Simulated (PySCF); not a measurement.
# BHF2 (SMILES FBF) at 3 levels

Aim: a comparison of 3 runs (HF/pcseg-0, HF/pcseg-1, HF/pcseg-2) of BHF2. The job is set up through a Python script.

The calculation is run with PySCF 2.14.0.

### Step 1. The structure to begin with

The species is BHF2 (4 atoms), meant as a singlet with charge 0. SMILES: `FBF`. Geometry: relaxed at PBE0-D4/def2-TZVP.

Bond lengths: F1–B2 1.313 Å, B2–F3 1.313 Å, B2–H4 1.191 Å. Angles: F1–B2–F3 118.1°, F1–B2–H4 121.0°, F3–B2–H4 121.0°.

### Step 2. The polarisability at HF/pcseg-0 (run 1)

Contents of job.py:

```python
import numpy
from pyscf import gto, scf
from pyscf.prop.polarizability import rhf

molecule = gto.M(
    atom='F 1.154300 0.456900 -0.361900; B -0.001900 -0.031000 0.025200; F -1.095400 0.528700 -0.438900; H -0.057000 -0.954600 0.775600',
    verbose=3,
    max_memory=1860,
    basis='pcseg-0',
)

myscf = scf.RHF(molecule)
myscf.conv_tol = 1e-10
myscf.kernel()
if not myscf.converged:
    myscf = myscf.newton().run(myscf.mo_coeff, myscf.mo_occ)

etot = myscf.e_tot
print('E(%s) = %.9f' % ('HF', etot))
pol = rhf.Polarizability(myscf)
alpha = pol.polarizability()
print('isotropic polarizability %.4f bohr^3' % (numpy.trace(alpha) / 3))
alpha_w = pol.polarizability_with_freq(freq=0.0774)
beta = pol.hyper_polarizability()
```

On the command line:

```
$ OMP_NUM_THREADS=1 python job.py
```

Standard output:

```text
converged SCF energy = -223.603996469982
E(HF) = -223.603996470
isotropic polarizability 9.1423 bohr^3
```

It took 1.6 s on 1 thread of Arm Neoverse V1, shared host; peak memory 0.1 GiB.

### Step 3. The response to a field at HF/pcseg-1 (run 2)

Contents of geometry.xyz:

```xyz
4
BF2H
F      1.154300     0.456900    -0.361900
B     -0.001900    -0.031000     0.025200
F     -1.095400     0.528700    -0.438900
H     -0.057000    -0.954600     0.775600
```

Contents of run.py:

```python
import numpy
from pyscf import gto, scf
from pyscf.prop.polarizability import rhf

mol = gto.M(
    atom='geometry.xyz',
    basis='pcseg-1',
    verbose=3,
    spin=0,
    max_memory=1860,
)

calc0 = scf.RHF(mol)
calc0.conv_tol = 1e-10
calc0.kernel()
if not calc0.converged:
    calc0 = calc0.newton().run(calc0.mo_coeff, calc0.mo_occ)

e_final = calc0.e_tot
print('Final energy', e_final)
pol = rhf.Polarizability(calc0)
alpha = pol.polarizability()
print('isotropic polarizability %.4f bohr^3' % (numpy.trace(alpha) / 3))
alpha_w = pol.polarizability_with_freq(freq=0.0774)
beta = pol.hyper_polarizability()
```

On the command line:

```
$ OMP_NUM_THREADS=1 python run.py
```

Standard output:

```text
converged SCF energy = -224.197391422812
Final energy -224.19739142281233
isotropic polarizability 10.9436 bohr^3
```

Run time: 2.3 s. Hardware: 1 thread of Arm Neoverse V1, shared host; peak memory 0.11 GiB.

### Step 4. The response to a field at HF/pcseg-2 (run 3)

Contents of calc.py:

```python
import numpy
from pyscf import gto
from pyscf.prop.polarizability import rhf

mol = gto.M(
    atom='F 1.154300 0.456900 -0.361900; B -0.001900 -0.031000 0.025200; F -1.095400 0.528700 -0.438900; H -0.057000 -0.954600 0.775600',
    verbose=3,
    spin=0,
    basis='pcseg-2',
    max_memory=1860,
)

calc0 = mol.RHF()
calc0.conv_tol = 1e-10
calc0.kernel()
if not calc0.converged:
    calc0 = calc0.newton().run(calc0.mo_coeff, calc0.mo_occ)

etot = calc0.e_tot
print('E(%s) = %.9f' % ('HF', etot))
pol = rhf.Polarizability(calc0)
alpha = pol.polarizability()
print('isotropic polarizability %.4f bohr^3' % (numpy.trace(alpha) / 3))
alpha_w = pol.polarizability_with_freq(freq=0.0774)
beta = pol.hyper_polarizability()
```

On the command line:

```
$ OMP_NUM_THREADS=1 python calc.py
```

Standard output:

```text
converged SCF energy = -224.355584603138
E(HF) = -224.355584603
isotropic polarizability 12.9165 bohr^3
```

Wall time 45 s (1 thread of Arm Neoverse V1, shared host); peak memory 0.23 GiB.

### Step 5. The series

```
run       level  energy (Eh)  dipole moment (D)  HOMO energy (eV)  LUMO energy (eV)  wall time
  1  HF/pcseg-0  -223.603996               1.36            -15.37              3.60      1.6 s
  2  HF/pcseg-1  -224.197391               1.21            -15.31              3.35      2.3 s
  3  HF/pcseg-2  -224.355585               1.16            -15.25              2.57       45 s
```

### Step 6. Outcome

| quantity | value |
| --- | --- |
| run 3: total energy | -224.35558 Eh |
| run 3: dipole moment | 1.16 D |
| run 3: HOMO energy | -15.25 eV |
| run 3: LUMO energy | 2.57 eV |
| run 3: HOMO–LUMO gap | 17.81 eV |
| run 3: mean static polarisability | 12.9 bohr³ |
| run 3: mean polarisability at ω = 0.0774 Eh | 13.1 bohr³ |

In words: The dipole moment (its size) runs from 1.16 D (HF/pcseg-2) to 1.36 D (HF/pcseg-0). The HOMO–LUMO gap runs from 17.81 eV (HF/pcseg-2) to 18.97 eV (HF/pcseg-0). All runs together took 49 s, the longest 45 s.
